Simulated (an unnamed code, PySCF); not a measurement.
Molecule: C$_{3}$H$_{7}$F (charge 0, singlet). SMILES: CCCF
Coordinates optimised at B3LYP-D3(BJ)/def2-TZVP (unnamed code):
```
C
H 1 1.0935
H 1 1.0951 2 106.65
C 1 1.5122 2 108.61 3 -115.47
H 4 1.0922 1 111.64 2 58.60
H 4 1.0936 5 109.20 1 -123.78
F 4 1.4010 5 107.07 6 -115.46
C 1 1.5260 2 110.34 3 119.82
H 8 1.0902 1 110.82 2 62.56
H 8 1.0909 9 108.05 1 121.89
H 8 1.0927 9 107.88 10 116.36
```
Charge 0, spin multiplicity 1.


Property: enthalpy of formation at 298 K (from the atomisation energy, B3LYP-D3(BJ)/def2-TZVP harmonic zero-point and thermal terms from PySCF, and the atoms' enthalpies of formation in the G2/97 table; no spin-orbit terms, and no core term in the frozen-core levels), in kJ/mol. Correlated levels leave the core frozen unless marked. UHF or UKS for open shells. No spin-orbit coupling. No relativistic terms. The coupled-cluster limit lacks core correlation, which all-electron functionals hold. CBS marks a two-point X^-3 extrapolation of the correlation energy; Hartree-Fock from the larger set. [CCSD(T)-MP2]/basis is that difference in the basis named.

```
level                          program  enthalpy of formation at 298 K (kJ/mol)
----------------------  --------------  ---------------------------------------
BLYP-D3(BJ)/def2-TZVPD  unnamed + dftd3                                   -272.9
```

Predict the RI-MP2/CBS(aug-cc-pVTZ,aug-cc-pVQZ)+[CCSD(T)-MP2]/aug-cc-pVTZ result (unnamed code).

-293.4 kJ/mol, so BLYP-D3(BJ)/def2-TZVPD differs from it by 20.5 kJ/mol.
